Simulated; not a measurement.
Consider vertical energies of changing the electron count of C4H5N, SMILES C#CCN=C (Python API).

`c4h5n_ip.py`:
```python
# -*- coding: utf-8 -*-
"""Vertical ionisation energy and electron affinity of C4H5N."""

import logging
import sys

import dft as az
from rdkit import Chem
from rdkit.Chem import AllChem

logging.basicConfig(stream=sys.stdout, format="%(levelname)s:%(name)s:%(message)s")
log = logging.getLogger("c4h5n")
log.setLevel(logging.INFO)


def single_point(molecule, charge=0, unpaired=0):
    calc = molecule.calculation().basis(gaussian="def2-SVPD").functional("cam_b3lyp")
    if charge:
        calc = calc.charge(charge)
    if unpaired:
        calc = calc.spin("collinear", total=unpaired)
    report = calc.run(threads=1).report
    if report["published_state_doubts"]:
        print("  doubts:", report["published_state_doubts"])
    return report["free_energy_ev"]

# a force-field geometry from the SMILES
rd = Chem.AddHs(Chem.MolFromSmiles("C#CCN=C"))
AllChem.EmbedMolecule(rd, randomSeed=518)
AllChem.UFFOptimizeMolecule(rd)
geometry = az.Crystal.molecule()
for atom, xyz in zip(rd.GetAtoms(), rd.GetConformer().GetPositions()):
    geometry = geometry.atom(atom.GetSymbol(), xyz.round(5).tolist())

# delta-SCF style differences, no relaxation
parent = single_point(geometry, 0, 0)
cation = single_point(geometry, 1, 1)
log.info(f"E(N)   = {parent:.5f} eV")
log.info(f"E(N-1) = {cation:.5f} eV  (1 unpaired)")
log.info(f"vertical ionisation energy {cation - parent:.3f} eV")
anion = single_point(geometry, -1, 1)
log.info(f"E(N+1) = {anion:.5f} eV  (1 unpaired)")
log.info(f"vertical electron affinity {parent - anion:.3f} eV" + ("" if anion < parent else " (unbound in this basis)"))
log.info(f"fundamental gap IP - EA = {cation + anion - 2 * parent:.3f} eV")
```

What does it cost to change the electron count at this fixed geometry?

At this unrelaxed geometry removing an electron costs 9.76 eV and an added one is unbound in this basis (by 1.04 eV).

What the script printed:

```console
$ python c4h5n_ip.py
INFO:c4h5n:E(N)   = -5709.19491 eV
INFO:c4h5n:E(N-1) = -5699.43160 eV  (1 unpaired)
INFO:c4h5n:vertical ionisation energy 9.763 eV
INFO:c4h5n:E(N+1) = -5708.15257 eV  (1 unpaired)
INFO:c4h5n:vertical electron affinity -1.042 eV (unbound in this basis)
INFO:c4h5n:fundamental gap IP - EA = 10.806 eV
```

What to keep in mind:
- These settings explore the input space; basis and method may be short of convergence.
- The geometry is a force-field or estimated start, not a minimum of this method, and the basis set is short of its limit. All parts are taken at fixed geometry, without zero-point energy. At an unrelaxed start these energies can be a whole eV from those at the minimum, and a small affinity can change sign.
- A negative electron affinity means that the anion is unbound here; its size hangs on the basis and tends to about zero as the basis grows, and so does its part in any gap built on it.
- Wall time of the script: 44 s on 1 thread of Arm Neoverse V2, on a shared host, peak memory 0.65 GiB.

(A comment or docstring line of the script was reworded after the run, the code is as it ran; lines on the test bed's own set-up are left out of the output.)
